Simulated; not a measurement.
# How the smallest direct gap on the k points sampled of SrZrN₂ (R-3m, No. 166; cell taken from a computed entry) moves with the method

No measured value is used here.

| level (code) | value (eV) |
|---|---|
| LDA | 0.63 |
| PBE | 0.73 |
| PBE+SOC | 0.71 |
| PBEsol | 0.66 |
| r²SCAN | 1.08 |
| r²SCAN+SOC | 1.06 |
| HSE06 | 1.69 |
| HSE06+SOC | 1.66 |
| PBE0 | 2.35 |

At these levels the smallest gap is indirect and lower: LDA 0.16, PBE 0.26, PBE+SOC 0.24, PBEsol 0.18, r²SCAN 0.60, r²SCAN+SOC 0.58, HSE06 1.14, HSE06+SOC 1.12, PBE0 1.80 eV. Computed values are for a static lattice. Spin–orbit coupling is included only where a level's name says +SOC; with heavier elements it mostly lowers gaps and can invert bands.  Values are at the PBEsol cell. Cutoffs and k meshes differ between the levels. The program's density-functional and Hartree–Fock values are scalar-relativistic unless marked +SOC, with PAW data made under PBE.

The program is an electronic-structure code.
